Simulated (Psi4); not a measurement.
# revPBE/def2-TZVPPD run of BH3 (borane)

What is the vertical electron affinity of BH3 (borane) at revPBE/def2-TZVPPD? 

The results are computed with Psi4 1.11.

## 1. The system as given

BH3: 4 atoms, total charge 0, spin state singlet. As SMILES, `B`. Geometry: relaxed at PBE0-D4/def2-TZVP.

Bond lengths: B1–H2 1.193 Å, B1–H3 1.193 Å, B1–H4 1.193 Å. Angles: H2–B1–H3 120.0°, H2–B1–H4 120.0°, H3–B1–H4 120.0°.

## 2. Energy and gradient at revPBE/def2-TZVPPD

The input, bh3.xyz:

```xyz
4
BH3
B      0.013900    -0.015100    -0.005100
H      0.982200     0.381700     0.568800
H     -0.276200    -1.171800     0.043000
H     -0.664400     0.744900    -0.626900
```

The input, calc.py:

```python
import psi4

psi4.set_memory(1600000000)
psi4.set_num_threads(1)
psi4.core.set_output_file('run.log', False)

with open('bh3.xyz') as f:
    atoms = ''.join(f.readlines()[2:])
molecule = psi4.geometry('0 1\n' + atoms + 'symmetry c1\nno_reorient\nno_com')

psi4.set_options({
    'puream': True,
    'e_convergence': 1e-09,
    'd_convergence': 1e-08,
    'scf_type': 'pk',
    'dft_radial_points': 99,
    'dft_spherical_points': 590,
})

result, w = psi4.gradient('revpbe/def2-TZVPPD', molecule=molecule, return_wfn=True)
psi4.oeprop(w, 'DIPOLE', 'MAYER_INDICES', 'QUADRUPOLE', title='REVPBE')
print('gradient / Eh bohr^-1')
print(result.np.round(6))
print(f'energy = {w.energy():.10f} Eh')
for k, v in sorted(psi4.core.scalar_variables().items()):
    print(f'{k:45s} {v:18.10f}')
```

Launch:

```console
$ python calc.py
```

run.log:

```text
[...]
  Running in c1 symmetry.
[...]
  Nuclear repulsion =    7.418838234776622
[...]
  Multiplicity = 1
[...]
  Nalpha       = 4
  Nbeta        = 4
[...]
    Number of basis functions: 88
[...]
   @RKS iter   1:   -26.51847892982267   -4.15195e-01   3.78518e-03 DIIS/ADIIS
[...]
   @RKS iter   7:   -26.60241044434890   -9.22036e-11   8.29673e-09 DIIS
[...]
    Orbital Energies [Eh]
    ---------------------
    Doubly Occupied:
       1A     -6.533289     2A     -0.462481     3A     -0.311112
       4A     -0.311103
[...]
  @RKS Final Energy:   -26.60241044434890
   => Energetics <=
    Nuclear Repulsion Energy =              7.4188382347766222
    One-Electron Energy =                 -49.0857304884097303
    Two-Electron Energy =                  20.1869179886050851
    DFT Exchange-Correlation Energy =      -5.1224361793208768
    Empirical Dispersion Energy =           0.0000000000000000
    VV10 Nonlocal Energy =                  0.0000000000000000
    Total Energy =                        -26.6024104443488980
[...]
  -Total Gradient:
     Atom            X                  Y                   Z
    ------   -----------------  -----------------  -----------------
       1       -0.000000511987     0.000003627064    -0.000021290145
       2       -0.002591290186    -0.001054336224    -0.001530444043
       3        0.000770139247     0.003088465062    -0.000124469111
       4        0.001821681555    -0.002037761409     0.001676217204
[...]
 Multipole Moments:
 ------------------------------------------------------------------------------------
     Multipole            Electronic (a.u.)      Nuclear  (a.u.)        Total (a.u.)
 ------------------------------------------------------------------------------------
 L = 1.  Multiply by 2.5417464519 to convert [e a0] to [Debye]
 Dipole X            :         -0.2099242            0.2099486            0.0000244
 Dipole Y            :          0.2280796           -0.2280899           -0.0000104
 Dipole Z            :          0.0766614           -0.0767229           -0.0000614
 Magnitude           :                                                    0.0000669
 L = 2.  Multiply by 1.3450342976 to convert [e a0^2] to [Debye ang]
 Quadrupole XX       :        -11.7831310            5.2973057           -6.4858253
 Quadrupole XY       :         -0.8768371            0.7234831           -0.1533541
[...]
```

Standard output:

```text
gradient / Eh bohr^-1
[[-1.000e-06  4.000e-06 -2.100e-05]
 [-2.591e-03 -1.054e-03 -1.530e-03]
 [ 7.700e-04  3.088e-03 -1.240e-04]
 [ 1.822e-03 -2.038e-03  1.676e-03]]
energy = -26.6024104443 Eh
CURRENT ENERGY                                    -26.6024104443
CURRENT REFERENCE ENERGY                          -26.6024104443
DD SOLVATION ENERGY                                 0.0000000000
DFT FUNCTIONAL TOTAL ENERGY                       -26.6024104443
DFT TOTAL ENERGY                                  -26.6024104443
DFT VV10 ENERGY                                     0.0000000000
DFT XC ENERGY                                      -5.1224361793
GRID ELECTRONS ALPHA                                3.9999999971
GRID ELECTRONS BETA                                 3.9999999971
GRID ELECTRONS TOTAL                                7.9999999943
NUCLEAR REPULSION ENERGY                            7.4188382348
ONE-ELECTRON ENERGY                               -49.0857304884
PCM POLARIZATION ENERGY                             0.0000000000
PE ENERGY                                           0.0000000000
SCF ITERATION ENERGY                              -26.6024104443
SCF ITERATIONS                                      7.0000000000
SCF TOTAL ENERGY                                  -26.6024104443
TWO-ELECTRON ENERGY                                20.1869179886
XC GRID RADIAL POINTS                              99.0000000000
XC GRID SPHERICAL POINTS                          590.0000000000
XC GRID TOTAL POINTS                           227307.0000000000
```

It took 7.5 s on 1 thread of Intel Xeon 6975P-C (Granite Rapids), shared host; peak memory 0.9 GiB.

## 3. The doublet anion: a single-point energy at U-revPBE/def2-TZVPPD

The input, bh3_ase.py:

```python
import numpy as np
from ase.calculators.psi4 import Psi4
from ase import Atoms

atoms = Atoms(['B', 'H', 'H', 'H'], positions=[
    [0.013900, -0.015100, -0.005100],
    [0.982200, 0.381700, 0.568800],
    [-0.276200, -1.171800, 0.043000],
    [-0.664400, 0.744900, -0.626900],
])
calc = Psi4(atoms=atoms, method='revpbe', basis='def2-TZVPPD', memory='1600MB', num_threads=1, charge=-1, multiplicity=2, label='calc', reference='uks')
calc.psi4.set_options({'puream': True, 'e_convergence': 1e-09, 'd_convergence': 1e-08, 'scf_type': 'pk', 'dft_radial_points': 99, 'dft_spherical_points': 590, 'maxiter': 100})
atoms.calc = calc

print(f'energy: {atoms.get_potential_energy():.6f} eV')
```

Launch:

```console
$ python bh3_ase.py
```

calc.dat:

```text
[...]
  Running in c1 symmetry.
[...]
  Nuclear repulsion =    7.418838234776623
[...]
  Multiplicity = 2
[...]
  Nalpha       = 5
  Nbeta        = 4
[...]
    Number of basis functions: 88
[...]
   @UKS iter   1:   -26.29531848659846   -1.92035e-01   6.98805e-03 DIIS/ADIIS
[...]
   @UKS iter  11:   -26.60045926708010   -2.26663e-12   2.01445e-09 DIIS
[...]
   @S^2 Observed:                7.536225416E-01
[...]
    Orbital Energies [Eh]
    ---------------------
    Alpha Occupied:
       1A     -6.229487     2A     -0.200905     3A     -0.050419
       4A     -0.050410     5A      0.111789
    Alpha Virtual:
       6A      0.132905     7A      0.226530     8A      0.226532
       9A      0.238245    10A      0.238246    11A      0.248129
      12A      0.260298    13A      0.260300    14A      0.296927
      15A      0.298471    16A      0.397366    17A      0.406954
      18A      0.406959    19A      0.439557    20A      0.451926
      21A      0.451927    22A      0.457514    23A      0.457517
      24A      0.480168    25A      0.523428    26A      0.553457
[...]
  @UKS Final Energy:   -26.60045926708010
   => Energetics <=
    Nuclear Repulsion Energy =              7.4188382347766231
    One-Electron Energy =                 -51.2737956814850264
    Two-Electron Energy =                  22.5649352649443244
    DFT Exchange-Correlation Energy =      -5.3104370853160168
    Empirical Dispersion Energy =           0.0000000000000000
    VV10 Nonlocal Energy =                  0.0000000000000000
    Total Energy =                        -26.6004592670800974
  UHF NO Occupations:
  HONO-2 :    3  A 1.9997680
  HONO-1 :    4  A 1.9986523
[...]
 Multipole Moments:
 ------------------------------------------------------------------------------------
     Multipole            Electronic (a.u.)      Nuclear  (a.u.)        Total (a.u.)
 ------------------------------------------------------------------------------------
 L = 1.  Multiply by 2.5417464519 to convert [e a0] to [Debye]
 Dipole X            :         -0.0000949           -0.0000804           -0.0001753
 Dipole Y            :         -0.0000264            0.0000804            0.0000540
 Dipole Z            :          0.0000584            0.0001608            0.0002192
 Magnitude           :                                                    0.0002859
[...]
```

Standard output:

```text
energy: -723.835366 eV
```

Run time: 11 s. Hardware: 1 thread of Intel Xeon 6975P-C (Granite Rapids), shared host; peak memory 0.92 GiB.

## 4. What came out

Level: revPBE/def2-TZVPPD.

| quantity | value |
| --- | --- |
| singlet BH3: total energy | -26.60241 Eh |
| singlet BH3: dipole moment | 0.00 D |
| singlet BH3: HOMO energy | -8.47 eV |
| singlet BH3: LUMO energy | -2.94 eV |
| singlet BH3: HOMO–LUMO gap | 5.52 eV |
| singlet BH3: largest force on an atom | 0.165 eV/Å |
| doublet anion: total energy | -26.60046 Eh |
| doublet anion: HOMO energy (highest over α and β) | 3.04 eV |
| doublet anion: LUMO energy (lowest over α and β) | 3.62 eV |
| doublet anion: ⟨S²⟩ | 0.754 |
| vertical electron affinity (to the doublet anion) | -0.053 eV |

The anion lies 0.05 eV (1.2 kcal/mol) above the neutral: the electron isn't bound at this level, and such a value depends on the basis. The HOMO (doublet anion) lies at positive energy, 3.04 eV, from the functional's self-interaction, a short basis or an electron that isn't bound; only total energies against the neutral tell.
